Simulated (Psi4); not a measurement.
# M06-2X/6-31G(d) (spherical functions) run of C4H10S (1-butanethiol)

What is the vertical ionisation energy of C4H10S (1-butanethiol) at M06-2X/6-31G* (spherical functions)? 

The results are computed with Psi4 1.11.

3 further runs of the same task are left out: 3 set aside as unsound or not needed.

## 1. The molecule

The species is C4H10S (15 atoms), meant as a singlet with charge 0. As SMILES, `CCCCS`. The shape is that of a PBE0-D4/def2-TZVP optimisation. This is one conformer, not always the lowest.

Bond lengths: C1–C2 1.519 Å, C2–C3 1.521 Å, C3–C4 1.516 Å, C4–S5 1.811 Å, C1–H6 1.093 Å, C1–H7 1.092 Å, C1–H8 1.093 Å, C2–H9 1.096 Å, C2–H10 1.096 Å, C3–H11 1.096 Å, C3–H12 1.095 Å, C4–H13 1.094 Å, C4–H14 1.093 Å, S5–H15 1.343 Å. Some angles: C1–C2–C3 112.7°, C2–C3–C4 112.6°, C3–C4–S5 114.4°, C1–C2–H9 109.7°, C1–C2–H10 109.7°, C3–C2–H9 109.4°, C3–C2–H10 109.2°, C2–C1–H6 111.1°, C2–C1–H7 111.5°, C2–C1–H8 111.1°.

## 2. Energy and gradient at M06-2X/6-31G(d) (spherical functions)

calc.py reads:

```python
import psi4

psi4.set_memory('1600 MB')
psi4.set_num_threads(1)
psi4.core.set_output_file('c4h10s.out', False)

molecule = psi4.geometry("""
C     -4.11487864     0.06519555     0.27590001
C     -1.60645618     0.02929075    -1.11871787
C      0.65044373     0.17517761     0.65592394
C      3.15130729     0.12226528    -0.74020572
S      5.90199263     0.42877886     1.27329746
H     -4.26548981    -1.53237891     1.57754337
H     -5.70942954    -0.03647171    -1.03046766
H     -4.32218159     1.79429496     1.38800384
H     -1.46982898    -1.69206077    -2.26294703
H     -1.52859946     1.61174741    -2.45305348
H      0.58109078    -1.40690110     1.99177134
H      0.54707571     1.89747400     1.79750749
H      3.28906832     1.72437509    -2.03882552
H      3.33196510    -1.58869275    -1.88141133
H      5.52215768    -1.68752543     2.62105013
units bohr
symmetry c1
no_reorient
no_com
""")

psi4.set_options({
    'basis': '6-31G*',
    'puream': True,
    'e_convergence': 1e-09,
    'd_convergence': 1e-08,
    'scf_type': 'pk',
    'dft_radial_points': 99,
    'dft_spherical_points': 590,
})

E, wfn = psi4.gradient('M06-2X', molecule=molecule, return_wfn=True)
print('gradient / Eh bohr^-1')
print(E.np.round(6))
print(f'energy = {wfn.energy():.10f} Eh')
```

Run with:

```console
$ python calc.py
```

c4h10s.out:

```text
[...]
  Running in c1 symmetry.
[...]
  Nuclear repulsion =  223.871496178927600
[...]
  Multiplicity = 1
[...]
  Nalpha       = 25
  Nbeta        = 25
[...]
    Number of basis functions: 94
[...]
   @RKS iter   1:  -556.26496434909427   -2.92996e-01   6.88396e-03 DIIS/ADIIS
[...]
   @RKS iter  11:  -556.50293552821552   -8.98126e-12   7.75389e-09 DIIS
[...]
  @RKS Final Energy:  -556.50293552821552
   => Energetics <=
    Nuclear Repulsion Energy =            223.8714961789276003
    One-Electron Energy =               -1205.7671462798230095
    Two-Electron Energy =                 449.8162970786764845
    DFT Exchange-Correlation Energy =     -24.4235825059965492
    Empirical Dispersion Energy =           0.0000000000000000
    VV10 Nonlocal Energy =                  0.0000000000000000
    Total Energy =                       -556.5029355282155166
[...]
 Multipole Moments:
 ------------------------------------------------------------------------------------
     Multipole            Electronic (a.u.)      Nuclear  (a.u.)        Total (a.u.)
 ------------------------------------------------------------------------------------
 L = 1.  Multiply by 2.5417464519 to convert [e a0] to [Debye]
 Dipole X            :        -79.5405739           78.8902075           -0.6503664
 Dipole Y            :         -8.6276242            8.2958977           -0.3317265
 Dipole Z            :        -14.7010230           14.5193327           -0.1816903
 Magnitude           :                                                    0.7523498
[...]
  -Total Gradient:
     Atom            X                  Y                   Z
    ------   -----------------  -----------------  -----------------
       1        0.003143994071    -0.000150639496    -0.001878520782
       2       -0.000457295976     0.000312902020     0.004371959145
       3        0.000675718958    -0.000298859680    -0.004133677816
       4       -0.000420638907     0.000326743264     0.004668984473
       5       -0.005101492609    -0.001371486209    -0.003427838856
       6       -0.000183629065     0.001013779942    -0.000689676990
       7        0.000681400100     0.000090389627     0.000761173002
       8       -0.000157542017    -0.000995133279    -0.000555784650
       9       -0.000107520076     0.000988805708     0.000506377108
      10       -0.000119016803    -0.000951668604     0.000566274089
      11        0.000232175324     0.001341406733    -0.000941315908
      12        0.000165511413    -0.001270625975    -0.000554552430
[...]
```

Standard output:

```text
gradient / Eh bohr^-1
[[ 3.144e-03 -1.510e-04 -1.879e-03]
 [-4.570e-04  3.130e-04  4.372e-03]
 [ 6.760e-04 -2.990e-04 -4.134e-03]
 [-4.210e-04  3.270e-04  4.669e-03]
 [-5.101e-03 -1.371e-03 -3.428e-03]
 [-1.840e-04  1.014e-03 -6.900e-04]
 [ 6.810e-04  9.000e-05  7.610e-04]
 [-1.580e-04 -9.950e-04 -5.560e-04]
 [-1.080e-04  9.890e-04  5.060e-04]
 [-1.190e-04 -9.520e-04  5.660e-04]
 [ 2.320e-04  1.341e-03 -9.410e-04]
 [ 1.660e-04 -1.271e-03 -5.550e-04]
 [ 5.570e-04 -6.310e-04  6.680e-04]
 [ 5.620e-04  9.900e-04  8.690e-04]
 [ 5.090e-04  6.070e-04 -2.330e-04]]
energy = -556.5029355282 Eh
```

It took 53 s on 1 thread of Intel Xeon 6975P-C (Granite Rapids), shared host; peak memory 0.92 GiB.

## 3. The doublet cation: a single-point energy at UM06-2X/6-31G(d) (spherical functions)

input.json reads:

```json
{
  "schema_name": "qcschema_input",
  "schema_version": 1,
  "molecule": {
    "schema_name": "qcschema_molecule",
    "schema_version": 2,
    "symbols": ["C", "C", "C", "C", "S", "H", "H", "H", "H", "H", "H", "H", "H", "H", "H"],
    "geometry": [-4.11487864, 0.06519555, 0.27590001, -1.60645618, 0.02929075, -1.11871787, 0.65044373, 0.17517761, 0.65592394, 3.15130729, 0.12226528, -0.74020572, 5.90199263, 0.42877886, 1.27329746, -4.26548981, -1.53237891, 1.57754337, -5.70942954, -0.03647171, -1.03046766, -4.32218159, 1.79429496, 1.38800384, -1.46982898, -1.69206077, -2.26294703, -1.52859946, 1.61174741, -2.45305348, 0.58109078, -1.4069011, 1.99177134, 0.54707571, 1.897474, 1.79750749, 3.28906832, 1.72437509, -2.03882552, 3.3319651, -1.58869275, -1.88141133, 5.52215768, -1.68752543, 2.62105013],
    "molecular_charge": 1,
    "molecular_multiplicity": 2,
    "fix_symmetry": "c1",
    "fix_com": true,
    "fix_orientation": true
  },
  "driver": "energy",
  "model": {
    "method": "m06-2x",
    "basis": "6-31G*"
  },
  "keywords": {
    "reference": "uks",
    "puream": true,
    "e_convergence": 1e-09,
    "d_convergence": 1e-08,
    "scf_type": "pk",
    "dft_radial_points": 99,
    "dft_spherical_points": 590,
    "maxiter": 200,
    "scf_properties": ["DIPOLE", "WIBERG_LOWDIN_INDICES", "MULLIKEN_CHARGES"]
  }
}
```

Run with:

```console
$ psi4 --qcschema input.json -n 1 --memory 1600MB
```

stdout, cut to the lines that bear on the results:

```text
[...]
  Running in c1 symmetry.
[...]
  Nuclear repulsion =  223.871496178927600
[...]
  Multiplicity = 2
[...]
  Nalpha       = 25
  Nbeta        = 24
[...]
    Number of basis functions: 94
[...]
   @UKS iter   1:  -555.93805951854506    3.39091e-02   6.74751e-03 ADIIS/DIIS
[...]
   @UKS iter  17:  -556.16540642791983   -4.66116e-12   5.80860e-09 DIIS
[...]
   @S^2 Observed:                7.538050060E-01
[...]
  @UKS Final Energy:  -556.16540642791983
   => Energetics <=
    Nuclear Repulsion Energy =            223.8714961789276003
    One-Electron Energy =               -1194.6815347678520993
    Two-Electron Energy =                 438.9025793595150731
    DFT Exchange-Correlation Energy =     -24.2579471985104362
    Empirical Dispersion Energy =           0.0000000000000000
    VV10 Nonlocal Energy =                  0.0000000000000000
    Total Energy =                       -556.1654064279198337
[...]
 Multipole Moments:
 ------------------------------------------------------------------------------------
     Multipole            Electronic (a.u.)      Nuclear  (a.u.)        Total (a.u.)
 ------------------------------------------------------------------------------------
 L = 1.  Multiply by 2.5417464519 to convert [e a0] to [Debye]
 Dipole X            :        -75.2444900           78.8902075            3.6457175
 Dipole Y            :         -8.4552456            8.2958977           -0.1593480
 Dipole Z            :        -13.8860381           14.5193327            0.6332946
 Magnitude           :                                                    3.7037427
[...]
  Mulliken Charges: (a.u.)
   Center  Symbol    Alpha    Beta     Spin     Total
       1     C     3.25127  3.24597  0.00530 -0.49724
       2     C     3.16373  3.14727  0.01646 -0.31099
       3     C     3.18808  3.14084  0.04723 -0.32892
       4     C     3.27438  3.30477 -0.03038 -0.57915
       5     S     8.20992  7.24101  0.96891  0.54908
       6     H     0.40771  0.40793 -0.00022  0.18435
       7     H     0.39431  0.39018  0.00413  0.21551
       8     H     0.40689  0.40677  0.00012  0.18633
       9     H     0.40549  0.40610 -0.00061  0.18841
      10     H     0.40370  0.40434 -0.00064  0.19196
      11     H     0.40014  0.40208 -0.00194  0.19777
[...]
```

The result, in JSON:

```text
{
 "driver": "energy",
 "model": {
  "method": "m06-2x",
  "basis": "6-31G*"
 },
 "success": true,
 "return_result": -556.1654064279198,
 "properties": {
  "calcinfo_nbasis": 94,
  "calcinfo_nmo": 94,
  "calcinfo_nalpha": 25,
  "calcinfo_nbeta": 24,
  "calcinfo_natom": 15,
  "nuclear_repulsion_energy": 223.8714961789276,
  "return_energy": -556.1654064279198,
  "scf_one_electron_energy": -1194.681534767852,
  "scf_two_electron_energy": 438.9025793595151,
  "scf_xc_energy": -24.257947198510436,
  "scf_dipole_moment": [3.6457175229053576, -0.1593479504776436, 0.6332945657836504],
  "scf_total_energy": -556.1654064279198,
  "scf_iterations": 17
 }
}
```

Run time: 86 s. Hardware: 1 thread of Intel Xeon 6975P-C (Granite Rapids), shared host; peak memory 0.92 GiB.

## 4. What came out

At M06-2X/6-31G* (spherical functions):

| quantity | value |
| --- | --- |
| singlet C4H10S: total energy | -556.50294 Eh |
| singlet C4H10S: dipole moment | 1.91 D |
| singlet C4H10S: HOMO energy | -7.81 eV |
| singlet C4H10S: LUMO energy | 2.03 eV |
| singlet C4H10S: HOMO–LUMO gap | 9.84 eV |
| singlet C4H10S: largest force on an atom | 0.324 eV/Å |
| doublet cation: total energy | -556.16541 Eh |
| doublet cation: HOMO energy (highest over α and β) | -14.55 eV |
| doublet cation: LUMO energy (lowest over α and β) | -10.36 eV |
| doublet cation: ⟨S²⟩ | 0.754 |
| vertical ionisation energy (to the doublet cation) | 9.185 eV |

In words: The vertical ionisation energy comes to 9.18 eV (212 kcal/mol). The largest force (singlet C4H10S) is 0.32 eV/Å: the shape isn't a stationary point for this species at this level. −ε(HOMO) before ionisation, 7.81 eV, is 1.37 eV below this ionisation energy.
